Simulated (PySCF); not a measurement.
First-order multiplets

Atom-mapped SMILES (the numbers label the heavy atoms): `[CH2:1]=[C:2]=[C:3]([CH3:4])[CH3:5]`; H(Xn) means a hydrogen on atom n.

Computational details: couplings computed with B3LYP/pcJ-1 (without the spin–dipole term), PBE0-D3(BJ)/def2-SVP structure, σ from GIAO-CAM-B3LYP/pcSseg-2, in PySCF 2.14.0 with density-fitted response routines (fast rotation and ring inversion assumed for equivalent nuclei, non-relativistic Hamiltonian, single conformer, gas phase).

δ = σ(ref) − σ, references computed at the same level: $^{1}$H (σref 31.34), $^{13}$C (σref 182.55) against TMS.

Spectrometer: 800 MHz for $^{1}$H. First-order analysis; couplings under 1 Hz (under 4 Hz in carbon signals) are ignored, and nearly equal couplings are merged; the smaller ones broaden or split the lines further.

**Question.** What pattern does H(C1) show ($^{1}$H)?

**Answer.** A septet at δ 4.70: 4.1 Hz to H(C4)/H(C5) (6 × $^{1}$H, 5 bonds away). Lines in Hz from the centre (relative intensity): +12.3 (1), +8.2 (6), +4.1 (15), +0.0 (20), -4.1 (15), -8.2 (6), -12.3 (1). The outer lines are 24.6 Hz apart, the sum of the couplings kept, or 0.031 ppm at this field.

**Question.** What pattern does C2 show in the proton-coupled $^{13}$C spectrum?

**Answer.** A septet of triplets at δ 230.5: 5.8 Hz to H(C4)/H(C5) (6 × $^{1}$H, 3 bonds away), 4.3 Hz to H(C1) (2 × $^{1}$H, 2 bonds away). Lines in Hz from the centre (relative intensity): +21.7 (1), +17.4 (2), +15.9 (6), +13.1 (1), +11.6 (12), +10.1 (15), +7.3 (6), +5.8 (30), +4.3 (20), +1.5 (15), +0.0 (40), -1.5 (15), -4.3 (20), -5.8 (30), -7.3 (6), -10.1 (15), -11.6 (12), -13.1 (1), -15.9 (6), -17.4 (2), -21.7 (1). The outer lines are 43.4 Hz apart, the sum of the couplings kept, or 0.216 ppm at this field.

**Question.** What pattern does H(C4)/H(C5) show ($^{1}$H)?

**Answer.** A triplet at δ 1.73: 4.1 Hz to H(C1) (2 × $^{1}$H, 5 bonds away). Lines in Hz from the centre (relative intensity): +4.1 (1), +0.0 (2), -4.1 (1). The outer lines are 8.2 Hz apart, the sum of the couplings kept, or 0.010 ppm at this field.

**Question.** What pattern does C1 show in the proton-coupled $^{13}$C spectrum?

**Answer.** A triplet at δ 77.9: 178.3 Hz to H(C1) (2 × $^{1}$H, 1 bond away). Lines in Hz from the centre (relative intensity): +178.3 (1), +0.0 (2), -178.3 (1). The outer lines are 356.6 Hz apart, the sum of the couplings kept, or 1.773 ppm at this field.

Wall-clock times with 13 atoms in the input: B3LYP/pcJ-1 indirect spin-spin coupling, 36 s; CAM-B3LYP/pcSseg-2 NMR shielding, 54 s. They ran on one thread (processor not recorded). Each time covers all that its run computed.
